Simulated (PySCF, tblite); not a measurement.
# C₄H₈: protonation, part 3 of 3

tblite 0.8.0 and PySCF 2.14.0. Atoms count from 0.

## 18. Single point (C₄H₉+): HSE06/pcseg-1

Geometry: PBE0-D3(BJ)/def2-SVP.

What the job is given:

```
{"job": {"kind": "sp", "xc": "HSE06", "basis": "pcseg-1", "grid": 2}, "charge": 1, "multiplicity": 1}
C      1.365986    -0.603347     0.453878
C      0.100093     0.015633     0.087305
C     -1.155397    -0.635354     0.434186
C      0.089188     1.287306    -0.622004
H      1.992554    -0.694349    -0.455488
H      1.278973    -1.566675     0.969115
H     -2.057554    -0.101049     0.115413
H     -1.165629    -0.801735     1.530393
H     -1.141187    -1.665879     0.027180
H      1.078564     1.708272    -0.833850
H     -0.488540     1.153842    -1.558760
H     -0.531052     2.004267    -0.048373
H      1.933230     0.121441     1.072980
```

The program printed:

```text
coarse grid: 9928 points
cycle   1  E = -157.2672174971  dE =  4.502e-01  |g| = 3.694e-01  |ddm| = 3.159e+00
cycle   2  E = -157.2471767912  dE =  2.004e-02  |g| = 4.726e-01  |ddm| = 7.516e-01
cycle   3  E = -157.3004140132  dE = -5.324e-02  |g| = 4.662e-02  |ddm| = 3.961e-01
cycle   4  E = -157.3009123555  dE = -4.983e-04  |g| = 1.916e-02  |ddm| = 6.166e-02
cycle   5  E = -157.3010158401  dE = -1.035e-04  |g| = 1.204e-03  |ddm| = 1.919e-02
cycle   6  E = -157.3010162583  dE = -4.183e-07  |g| = 1.705e-04  |ddm| = 1.761e-03
final grid: 93184 points
cycle   7  E = -157.3266802096  dE = -2.319e-05  |g| = 5.066e-03  |ddm| = 2.017e-02
cycle   8  E = -157.3266789982  dE =  1.211e-06  |g| = 5.493e-03  |ddm| = 8.882e-03
cycle   9  E = -157.3266870989  dE = -8.101e-06  |g| = 2.574e-04  |ddm| = 4.691e-03
cycle  10  E = -157.3266871122  dE = -1.332e-08  |g| = 1.293e-04  |ddm| = 3.792e-04
cycle  11  E = -157.3266871165  dE = -4.269e-09  |g| = 8.697e-06  |ddm| = 1.115e-04
converged SCF energy = -157.3266871165
```

Wall time 8.9 s (1 thread of Arm Neoverse N1, shared host).

## 19. Single point (C₄H₈): HSE06/pcseg-1 in acetonitrile

Geometry: PBE0-D3(BJ)/def2-SVP.

What the job is given:

```
{"job": {"kind": "sp", "xc": "HSE06", "basis": "pcseg-1", "grid": 2, "solvent": "acetonitrile"}, "charge": 0, "multiplicity": 1}
C      1.360999    -0.522653     0.531352
C      0.188451    -0.072478     0.070208
C     -1.115951    -0.708229     0.449610
C      0.093979     1.100175    -0.860119
H      2.305104    -0.049456     0.246543
H      1.415848    -1.379603     1.208854
H     -1.778623     0.021412     0.945753
H     -0.976522    -1.562611     1.126538
H     -1.656104    -1.060844    -0.445643
H      1.081952     1.519377    -1.096322
H     -0.394486     0.811894    -1.806673
H     -0.525646     1.900896    -0.421344
```

The program printed:

```text
final grid: 87808 points
cycle   1  E = -157.0091675960  dE = -1.512e-04  |g| = 1.462e-02  |ddm| = 8.761e-02
cycle   2  E = -157.0091258658  dE =  4.173e-05  |g| = 1.925e-02  |ddm| = 3.309e-02
cycle   3  E = -157.0092244902  dE = -9.862e-05  |g| = 3.244e-03  |ddm| = 1.931e-02
cycle   4  E = -157.0092271010  dE = -2.611e-06  |g| = 3.386e-04  |ddm| = 3.191e-03
cycle   5  E = -157.0092271351  dE = -3.410e-08  |g| = 1.127e-04  |ddm| = 4.744e-04
cycle   6  E = -157.0092271575  dE = -2.241e-08  |g| = 3.492e-05  |ddm| = 1.257e-04
cycle   7  E = -157.0092271578  dE = -3.198e-10  |g| = 4.635e-06  |ddm| = 3.418e-05
converged SCF energy = -157.0092271578
```

Wall time 5.5 s (1 thread of Arm Neoverse N1, shared host).

## 20. Single point (C4H9+): HSE06/pcseg-1 in acetonitrile

Geometry: PBE0-D3(BJ)/def2-SVP.

What the job is given:

```
{"job": {"kind": "sp", "xc": "HSE06", "basis": "pcseg-1", "grid": 2, "solvent": "acetonitrile"}, "charge": 1, "multiplicity": 1}
C      1.365986    -0.603347     0.453878
C      0.100093     0.015633     0.087305
C     -1.155397    -0.635354     0.434186
C      0.089188     1.287306    -0.622004
H      1.992554    -0.694349    -0.455488
H      1.278973    -1.566675     0.969115
H     -2.057554    -0.101049     0.115413
H     -1.165629    -0.801735     1.530393
H     -1.141187    -1.665879     0.027180
H      1.078564     1.708272    -0.833850
H     -0.488540     1.153842    -1.558760
H     -0.531052     2.004267    -0.048373
H      1.933230     0.121441     1.072980
```

The program printed:

```text
final grid: 93184 points
cycle   1  E = -157.4191209921  dE = -2.049e-04  |g| = 2.446e-02  |ddm| = 1.497e-01
cycle   2  E = -157.4190050463  dE =  1.159e-04  |g| = 3.197e-02  |ddm| = 5.274e-02
cycle   3  E = -157.4192844146  dE = -2.794e-04  |g| = 1.381e-03  |ddm| = 2.980e-02
cycle   4  E = -157.4192848489  dE = -4.342e-07  |g| = 4.254e-04  |ddm| = 1.323e-03
cycle   5  E = -157.4192848859  dE = -3.704e-08  |g| = 3.695e-05  |ddm| = 3.730e-04
cycle   6  E = -157.4192848863  dE = -3.805e-10  |g| = 3.095e-06  |ddm| = 4.397e-05
converged SCF energy = -157.4192848863
```

It took 6 s on 1 thread of Arm Neoverse N1, shared host.

## 21. Protonation: HSE06/pcseg-1

This step combines the energies above: geometries from PBE0-D3(BJ)/def2-SVP, zero-point and thermal terms from PBE0-D3(BJ)/def2-SVP.

What the job is given:

```
{"job": {"kind": "pa", "geom": {"xc": "PBE0", "basis": "def2-SVP", "d3": "d3bj", "grid": 1}, "hess": 1, "level": {"xc": "HSE06", "basis": "pcseg-1", "solvents": ["acetonitrile"]}}, "charge": 0, "multiplicity": 1}
C      1.360999    -0.522653     0.531352
C      0.188451    -0.072478     0.070208
C     -1.115951    -0.708229     0.449610
C      0.093979     1.100175    -0.860119
H      2.305104    -0.049456     0.246543
H      1.415848    -1.379603     1.208854
H     -1.778623     0.021412     0.945753
H     -0.976522    -1.562611     1.126538
H     -1.656104    -1.060844    -0.445643
H      1.081952     1.519377    -1.096322
H     -0.394486     0.811894    -1.806673
H     -0.525646     1.900896    -0.421344
```

Output (the driver's rows laid out field by field):

```text
protonation site by site, HSE06/pcseg-1 // PBE0-D3(BJ)/def2-SVP

row 1
  formula                 C4H9
  charge                  1
  multiplicity            1
  smiles                  C[C+](C)C
  kept                    yes
  pieces                  1
  point_group             C3h
  atom                    0
  element                 C
  faults                  imaginary_mode
  electronic              840.36
  enthalpy                821.36
  free_energy             793.85
  solution                acetonitrile 1030.09
  share_gas               1.0
  share_solution          acetonitrile 1.0
```

It took 29 s on 1 thread of Arm Neoverse N1, shared host.

Energy given off on adding a proton (kJ/mol, gas phase, 298 K for the thermal columns):

```
site    product  electronic  enthalpy  free energy
  C0  C[C+](C)C       840.4     821.4        793.9
```

Free energies in a continuum (kJ/mol, same sign; the bare proton is left unsolvated, so these are no solution acidities or basicities): acetonitrile: C0 1030.1.

The driver flags rows whose values are rough: an imaginary mode (C0).

## 22. Summary of results

What follows sums up all 3 parts.

| quantity | value |
| --- | --- |
| strongest single infrared mode (GFN2-xTB) | 3001 cm⁻¹, 63 km/mol |
| zero-point energy (GFN2-xTB) | 66.6 kcal/mol |
| point group | C2v |
| rotational constants (main isotopes) | 9.13, 8.42, 4.63 GHz |
| proton affinity (−ΔH), C0 (PBE0-D3(BJ)/def2-TZVP) | 829.7 kJ/mol |
| proton affinity (−ΔH), C0 (HSE06/pcseg-1) | 821.4 kJ/mol |

**Reading.** No mode is imaginary among the 30: a minimum at this level. Unscaled tight-binding wavenumbers are off by several per cent, some by more. Its intensities can rank the bands wrongly. Over 2 steps the energy fell by 0.040 eV; of the close pairs, C0–H5 changed most, 1.077 to 1.094 Å (PBE0/def2-SVP). The proton affinity (−ΔH) at C0 is 829.7 kJ/mol at PBE0-D3(BJ)/def2-TZVP; zero-point and thermal terms move it by -19.0 kJ/mol from the electronic value. The driver flags rows whose values are rough: an imaginary mode (C0).
